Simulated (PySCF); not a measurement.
Isomers of C5H7Cl. Method: TDDFT B3LYP/def2-SVPD, vertical, gas phase, core orbitals frozen in the response (PySCF). Geometries: PBE0-D3(BJ)/def2-SVP; one conformer of each isolated species. Triplets are in the Tamm–Dancoff approximation.

A. `ClC1=CCCC1`
B. `C[C@]1(Cl)C=CC1`
C. `C=C(Cl)/C=C\C`

Lowest singlet levels (six at most, fewer where fewer were computed) with oscillator strengths:

1. 6.05 eV (f 0.004); 6.31 eV (f 0.248); 6.40 eV (f 0.004); 7.02 eV (f 0.003); 7.03 eV (f 0.001); 7.09 eV (f 0.001); T1 4.05 eV
2. 5.21 eV (f 0.489); 5.74 eV (f 0.000); 5.96 eV (f 0.000); 6.03 eV (f 0.043); 6.26 eV (f 0.000); 6.74 eV (f 0.010)
3. 6.17 eV (f 0.043); 6.36 eV (f 0.004); 6.73 eV (f 0.084); 6.99 eV (f 0.013); 7.16 eV (f 0.059); 7.41 eV (f 0.003); T1 4.22 eV

Question: Match each spectrum to its molecule.

Answer: 1 = A, 2 = C, 3 = B.
- A: S1 at 6.05 eV, HOMO→LUMO+1 (94%); Löwdin shares by element: HOMO carbon 62% or more, chlorine 21% (atoms not listed hold the other 17%); LUMO carbon 63% or more, chlorine 11%, hydrogen 6% or more (atoms not listed hold the other 20%); HOMO -6.66 and LUMO -0.12 eV.
- B: S1 at 6.17 eV, HOMO→LUMO (61%), HOMO-2→LUMO (29%); Löwdin shares by element: HOMO carbon 66% or more, chlorine 20%; LUMO carbon 67% or more, chlorine 13% (atoms not listed hold the other 20%); HOMO -7.39 and LUMO -0.60 eV.
- C: S1 at 5.21 eV, HOMO→LUMO (96%); Löwdin shares by element: HOMO carbon 77% or more (atoms not listed hold the other 23%); LUMO carbon 78% or more (atoms not listed hold the other 22%); HOMO -6.51 and LUMO -1.40 eV; point group Cs, 3 of its 6 listed states under f = 0.0005.
A and B have S1 within 0.13 eV of each other; their strongest listed levels stand at 6.31 eV (f 0.248) and 6.73 eV (f 0.084).

Time and hardware: 3 timed runs behind this (TDDFT B3LYP/def2-SVPD; inputs of 13 atoms) took 36 s to 2.4 min of wall time each, on one thread (processor not recorded).
